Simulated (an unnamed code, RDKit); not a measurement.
System: CH₄S, charge 0, multiplicity 1. SMILES: SC

Atoms: C1, S2, H3, H4, H5, H6. Bonds: C1-S2, C1-H4, C1-H5, C1-H6, S2-H3.

Optimised bond lengths (Å) and angles (degrees) at several levels: MMFF94 with RDKit; UFF with RDKit; SVWN5/def2-TZVP with the unnamed code.

```tsv
coordinate	MMFF94	UFF	SVWN5/def2-TZVP
C1-S2	1.804	1.815	1.796
C1-H4	1.093	1.109	1.100
C1-H5	1.093	1.110	1.099
S2-H3	1.341	1.408	1.354
S2-C1-H4	109.9	109.4	106.1
S2-C1-H5	109.9	109.6	112.0
H4-C1-H5	109.1	109.4	108.2
H5-C1-H6	109.0	109.5	110.2
C1-S2-H3	96.6	92.6	97.0
```
